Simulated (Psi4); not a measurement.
# CF (SMILES [C]F) at U-r2SCAN/cc-pVTZ (sweep point 6)

Aim: the vertical ionisation energy of CF at U-r2SCAN/cc-pVTZ (sweep point 6), from 2 runs. The job is set up through a Python script.

The calculation is run with Psi4 1.11.

4 further runs of the same task are left out: 4 set aside as unsound or not needed.

## 1. Starting point

The species is CF (2 atoms), meant as a doublet with charge 0. SMILES: `[C]F`. Geometry: relaxed at PBE0-D4/def2-TZVP.

Bond lengths: C1–F2 1.268 Å.

## 2. A single-point energy at U-r2SCAN/cc-pVTZ (sweep point 6)

cf.py reads:

```python
import psi4

psi4.set_memory(1600000000)
psi4.set_num_threads(1)
psi4.set_output_file('cf.out', False)

molecule = psi4.geometry("""
0 2
C      0.000000     0.000000     0.003080
F      0.000000     0.000000     1.271320
symmetry c1
""")

options = {'reference': 'uks', 'puream': True, 'scf_type': 'pk', 'dft_radial_points': 99, 'dft_spherical_points': 590, 'maxiter': 100}
psi4.set_options(options)

energy_value, wavefunction = psi4.energy('r2scan/cc-pVTZ', return_wfn=True)
print('E =', round(energy_value, 9))
```

Command:

```bash
$ python cf.py
```

cf.out:

```text
[...]
  Running in c1 symmetry.
[...]
  Nuclear repulsion =   22.531673323803066
[...]
  Multiplicity = 2
[...]
  Nalpha       = 8
  Nbeta        = 7
[...]
    Number of basis functions: 60
[...]
   @UKS iter   1:  -137.74574116749082   -3.08742e-01   3.54476e-03 ADIIS/DIIS
[...]
   @UKS iter   8:  -137.76812971287157   -1.09889e-08   3.55112e-07 DIIS
[...]
   @S^2 Observed:                7.556499004E-01
[...]
    Orbital Energies [Eh]
    ---------------------
    Alpha Occupied:
       1A    -24.598556     2A    -10.179395     3A     -1.292377
       4A     -0.659774     5A     -0.512600     6A     -0.507110
       7A     -0.382099     8A     -0.181806
    Alpha Virtual:
       9A     -0.134761    10A      0.123584    11A      0.283952
      12A      0.313521    13A      0.316808    14A      0.384896
      15A      0.618670    16A      0.634483    17A      0.648440
      18A      0.726248    19A      0.730510    20A      0.844389
      21A      0.852715    22A      1.108942    23A      1.448397
      24A      1.847746    25A      1.849278    26A      1.875804
[...]
  @UKS Final Energy:  -137.76812971287157
   => Energetics <=
    Nuclear Repulsion Energy =             22.5316733238030658
    One-Electron Energy =                -234.1173386663491272
    Two-Electron Energy =                  89.4901740174327358
    DFT Exchange-Correlation Energy =     -15.6726383877582514
    Empirical Dispersion Energy =           0.0000000000000000
    VV10 Nonlocal Energy =                  0.0000000000000000
    Total Energy =                       -137.7681297128715698
[...]
 Multipole Moments:
 ------------------------------------------------------------------------------------
     Multipole            Electronic (a.u.)      Nuclear  (a.u.)        Total (a.u.)
 ------------------------------------------------------------------------------------
 L = 1.  Multiply by 2.5417464519 to convert [e a0] to [Debye]
 Dipole X            :          0.0000000            0.0000000            0.0000000
 Dipole Y            :         -0.0000000            0.0000000           -0.0000000
 Dipole Z            :          0.8107865           -0.4631463            0.3476402
 Magnitude           :                                                    0.3476402
[...]
```

The script printed:

```text
E = -137.768129713
```

Run time: 11 s. Hardware: 1 thread of Intel Xeon at 2.70GHz, shared host; peak memory 0.72 GiB.

## 3. The singlet cation

job.py reads:

```python
import psi4

psi4.set_memory('1600 MB')
psi4.set_num_threads(1)
psi4.core.set_output_file('run.log', False)

molecule = psi4.geometry("""
1 1
C      0.000000     0.000000     0.003080
F      0.000000     0.000000     1.271320
units angstrom
symmetry c1
""")

psi4.set_options({
    'reference': 'rks',
    'puream': True,
    'scf_type': 'pk',
    'dft_radial_points': 99,
    'dft_spherical_points': 590,
})

e_tot = psi4.energy("r2scan/cc-pVTZ")
print(f'r2scan/cc-pVTZ energy: {e_tot:.10f} Eh')
```

Command:

```bash
$ python job.py
```

run.log:

```text
[...]
  Running in c1 symmetry.
[...]
  Nuclear repulsion =   22.531673323803066
[...]
  Multiplicity = 1
[...]
  Nalpha       = 7
  Nbeta        = 7
[...]
    Number of basis functions: 60
[...]
   @RKS iter   1:  -137.39767374649088    3.93258e-02   2.20866e-03 DIIS/ADIIS
[...]
   @RKS iter   7:  -137.40867949709167   -3.54234e-09   1.00922e-07 DIIS
[...]
    Orbital Energies [Eh]
    ---------------------
    Doubly Occupied:
       1A    -25.027537     2A    -10.694211     3A     -1.696920
       4A     -1.050788     5A     -0.893829     6A     -0.893829
       7A     -0.771657
[...]
  @RKS Final Energy:  -137.40867949709167
   => Energetics <=
    Nuclear Repulsion Energy =             22.5316733238030658
    One-Electron Energy =                -227.9358065466836081
    Two-Electron Energy =                  83.2385874659120759
    DFT Exchange-Correlation Energy =     -15.2431337401231843
    Empirical Dispersion Energy =           0.0000000000000000
    VV10 Nonlocal Energy =                  0.0000000000000000
    Total Energy =                       -137.4086794970916685
[...]
 Multipole Moments:
 ------------------------------------------------------------------------------------
     Multipole            Electronic (a.u.)      Nuclear  (a.u.)        Total (a.u.)
 ------------------------------------------------------------------------------------
 L = 1.  Multiply by 2.5417464519 to convert [e a0] to [Debye]
 Dipole X            :          0.0000000            0.0000000            0.0000000
 Dipole Y            :         -0.0000000            0.0000000           -0.0000000
 Dipole Z            :         -0.1767753           -0.4631463           -0.6399215
 Magnitude           :                                                    0.6399215
[...]
```

The script printed:

```text
r2scan/cc-pVTZ energy: -137.4086794971 Eh
```

Wall time 7.2 s (1 thread of Intel Xeon at 2.70GHz, shared host); peak memory 0.72 GiB.

## 4. Summary of results

At U-r2SCAN/cc-pVTZ (sweep point 6):

```
                                          quantity          value
                          doublet CF: total energy  -137.76813 Eh
                         doublet CF: dipole moment         0.88 D
    doublet CF: HOMO energy (highest over α and β)       -4.95 eV
     doublet CF: LUMO energy (lowest over α and β)       -3.67 eV
                                  doublet CF: ⟨S²⟩          0.756
                      singlet cation: total energy  -137.40868 Eh
                       singlet cation: HOMO energy      -21.00 eV
                       singlet cation: LUMO energy      -14.45 eV
                     singlet cation: HOMO–LUMO gap        6.55 eV
vertical ionisation energy (to the singlet cation)       9.781 eV
```

Removing an electron at fixed nuclei costs 9.78 eV (226 kcal/mol). 
